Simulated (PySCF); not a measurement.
PySCF input:

```python
from pyscf import gto, scf, dft

mol = gto.M(
    atom='''
    C    -0.93142677   -0.09091136    0.00145351
    O    -0.72481975   -1.27177619   -0.01909734
    O     0.00102861    0.86771547    0.01461126
    H    -1.92588670    0.37448781    0.01247871
    C     1.36673924    0.41140192    0.00254944
    H     1.97490570    1.31077974    0.01574845
    H     1.56756136   -0.20280897    0.87923757
    H     1.56187403   -0.17291625   -0.89559380
    ''',
    basis='def2-tzvpd',
    charge=0,
    spin=0,
    verbose=4,
)

mf = scf.RHF(mol).density_fit(auxbasis='def2-universal-jkfit')
mf.conv_tol = 1e-9
mf.max_cycle = 100
mf.max_memory = 1500
mf.kernel()
if not mf.converged:
    mf = mf.newton()
    mf.kernel(mf.make_rdm1())
mf.analyze()
```

### Question
Predict the final energy.

### Answer
-227.88594 Eh (HF/def2-TZVPD).
